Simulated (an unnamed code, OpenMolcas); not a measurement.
Worked example: NH3 + C3H8O → H2O + C3H9N

Species: NH3 (ammonia) `N`, singlet; C3H8O (1-propanol) `CCCO`, singlet; H2O (water) `O`, singlet; C3H9N (propylamine) `CCCN`, singlet. The partners trade NH2 for OH: H–NH2 and C–OH bonds give way to H–OH and C–NH2.

Shapes, held fixed at every level: PBE0-D4/def2-TZVP. Flexible molecules stand in one conformer, not always the lowest. Programs: unnamed code, OpenMolcas 26.06. Electronic energies: no zero-point or thermal term.

At CCSD(T)/CBS estimate; 1 Eh = 2625.50 kJ/mol:

| species | energy (Eh) |
| --- | --- |
| NH3 | -56.508800 |
| C3H8O | -194.143418 |
| H2O | -76.379409 |
| C3H9N | -174.277120 |

Question: Work out ΔE of the reaction at this level.

Answer: 
1. Products less reactants: (-76.379409) + (-174.277120) − [(-56.508800) + (-194.143418)] = -0.004311 Eh = -11.3 kJ/mol.

Other levels give -9.3 (PBE0-D4/def2-TZVPP) to +9.1 kJ/mol (B3LYP/6-31G* (spherical functions)). No measured value is set beside it here. The CBS estimate extrapolates MP2 from def2-TZVPP and def2-QZVPP and adds CCSD(T) − MP2 in the triple-zeta set, cores frozen.
